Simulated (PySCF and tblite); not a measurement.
The numbers below are computed, except where a source is named.
C4H11N, numbered as in [CH3:1][CH2:2][CH2:3][CH2:4][NH2:5].

Search: ETKDG and KDG, MMFF94s, GFN2-xTB, 150 starts; geometries at PBE0-D3(BJ)/def2-SVP. Energies: PBE0-D3(BJ)/def2-TZVP (IEF-PCM, chloroform), with GFN2-xTB thermal terms (modes under about 100 cm⁻¹ blended into free rotors). Symmetry numbers and mirror images are counted. Conformers within 3 kcal/mol (GFN2-xTB free energy) were kept, 8 at most. Run with PySCF (density fitting) and tblite.

Rotational constants are equilibrium values for the commonest isotopes; dipoles come from the energy level named and are polarised by its solvent model.

Torsions listed: C1–C2–C3–C4, C2–C3–C4–N5, C3–C4–N5–H5. Of a mirror pair one member is shown.

```tsv
conformer	shape	symmetry
1	180°, 177°, 65°	C1 (pair)
2	179°, -61°, 63°	C1 (pair)
3	180°, 180°, 58°	Cs
4	-177°, -63°, -172°	C1 (pair)
5	176°, -62°, 175°	C1 (pair)
6	66°, 178°, 60°	C1 (pair)
```

Not shown: 2 more, 14.5 % in all.

(1) Give the rotational constants and dipole components.

(2) Which type of transition is strongest for conformer 1?

The cap on conformers cut off some of the population, so the set may be incomplete.

## Answers

(1) 
```
conformer  A (MHz)  B (MHz)  C (MHz)  abs μa (D)  abs μb (D)  abs μc (D)      κ  Ic−Ia−Ib (u Å²)
        1    18174     1970     1869        0.25        0.84        1.30  -0.99            -13.9
        2    12021     2329     2147        1.48        0.18        0.50  -0.96            -23.7
        3    17964     1951     1858        1.22        1.07        0.00  -0.99            -15.2
        4    12353     2348     2153        0.41        0.03        1.50  -0.96            -21.4
        5    11948     2360     2184        1.20        0.89        0.56  -0.96            -25.1
        6    12078     2306     2132        0.88        1.24        0.79  -0.97            -24.0
```

(2) c-type, since that component is clearly the largest; the top is near-prolate.

Timing: the run behind this (16 atoms in its input) took 7.9 min of wall time on one thread of Arm Neoverse V1. The host was shared with other jobs, which can slow a run.
